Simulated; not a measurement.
The input, for the program:

```yaml
crystal:
  periodic: [false, false, false]
  atoms:
    - {symbol: Si, position_ang: [0.000000, 0.000000, 1.481442]}
    - {symbol: C, position_ang: [0.000000, 0.000000, -0.201009]}
    - {symbol: H, position_ang: [0.000000, 0.000000, -1.280432]}
basis:
  gaussian: {orbitals: STO-3G}
magnetization: {spin_polarized: false, initial_magnetization: 1}
correlation: {method: ccsdt, electrons: outside_noble_gas}
```

```sh
$ dft run in.yaml --threads 1 --pin off --events-out ev --progress --plain --max-ram 2393MiB
```

Problem. Roughly how long does this take on 1 thread of Arm Neoverse N1, shared host, and how much host memory?

Solution. 1.8 s wall and 0.17 GiB.

```
242 factors; integrals over basis functions are off by at most 2.8e-8 eV
mean field evaluation 1: about -8799.4317 eV, gradient 1.0e1 eV
mean field evaluation 2: about -8799.4411 eV, gradient 9.9e0 eV
mean field evaluation 4: about -8799.8591 eV, gradient 2.5e0 eV
mean field evaluation 8: about -8799.9192 eV, gradient 1.9e-3 eV
mean field evaluation 16: about -8799.9082 eV, gradient 4.2e-1 eV
mean field evaluation 32: about -8799.9189 eV, gradient 6.2e-4 eV
mean field evaluation 64: about -8796.1989 eV, gradient 8.0e0 eV
mean field evaluation 96: about -8796.5626 eV, gradient 8.8e-4 eV
mean field evaluation 128: about -8796.5626 eV, gradient 2.7e-2 eV
mean field evaluation 160: about -8795.4454 eV, gradient 1.5e0 eV
mean field -8799.91885011 eV, -323.3910529423 hartree, gradient 6.8e-6 eV, S^2 0.750000; 9 other end points of the search recorded, 0 dependent functions left out
mean field evaluation 192: about -8799.9340 eV, gradient 1.5e0 eV
mean field evaluation 224: about -8799.0193 eV, gradient 1.7e-5 eV
mean field evaluation 256: about -8799.9476 eV, gradient 6.3e-5 eV
mean field evaluation 288: about -8800.6347 eV, gradient 1.2e-5 eV
determinant -8799.91885011 eV, -323.3910529423 hartree, with singles and doubles -8803.37795782 eV, -323.5181728059 hartree
determinant -8796.56256665 eV, -323.2677118002 hartree, with singles and doubles -8801.91047294 eV, -323.4642437314 hartree
determinant -8788.12043787 eV, -322.9574692897 hartree, with singles and doubles -8792.17404984 eV, -323.1064367821 hartree
determinant -8799.83787185 eV, -323.3880770462 hartree, with singles and doubles -8803.41437028 eV, -323.5195109390 hartree
determinant -8799.83787185 eV, -323.3880770462 hartree, with singles and doubles -8803.41891725 eV, -323.5196780371 hartree
determinant -8799.91885011 eV, -323.3910529423 hartree, with singles and doubles -8803.38338663 eV, -323.5183723110 hartree
unrestricted determinant -8800.63465921 eV, -323.4173584415 hartree, S^2 1.3335
6 core orbitals not correlated: weight in the atoms' cores, before any rotation towards them, 1.000 or more for the frozen orbitals, at most 0.000 for the correlated occupied ones
reference -8799.91885011 eV, -323.3910529423 hartree; 5, 4 occupied and 4, 5 virtual orbitals, 242 factors
second order -2.81707943 eV of doubles, -0.02702527 eV of singles
cycle   1  -3.09638772 eV  change   -2.5e-1 eV  update   1.1e-1
cycle   2  -3.36572531 eV  change   -2.7e-1 eV  update   5.2e-2
cycle   3  -3.57417803 eV  change   -2.1e-1 eV  update   2.7e-2
cycle   4  -3.58642536 eV  change   -1.2e-2 eV  update   1.1e-2
cycle   5  -3.59824558 eV  change   -1.2e-2 eV  update   5.4e-3
cycle   6  -3.59943089 eV  change   -1.2e-3 eV  update   3.4e-3
cycle   7  -3.60067446 eV  change   -1.2e-3 eV  update   2.2e-3
cycle   8  -3.60360175 eV  change   -2.9e-3 eV  update   1.1e-3
cycle   9  -3.60368987 eV  change   -8.8e-5 eV  update   5.0e-4
cycle  10  -3.60382440 eV  change   -1.3e-4 eV  update   1.9e-4
cycle  11  -3.60391305 eV  change   -8.9e-5 eV  update   8.1e-5
cycle  12  -3.60391177 eV  change    1.3e-6 eV  update   3.7e-5
cycle  13  -3.60389719 eV  change    1.5e-5 eV  update   1.3e-5
cycle  14  -3.60388284 eV  change    1.4e-5 eV  update   6.1e-6
cycle  15  -3.60388456 eV  change   -1.7e-6 eV  update   2.0e-6
cycle  16  -3.60388522 eV  change   -6.6e-7 eV  update   9.6e-7
Total energy: -8803.52273533 eV, -323.5234932814 hartree
```
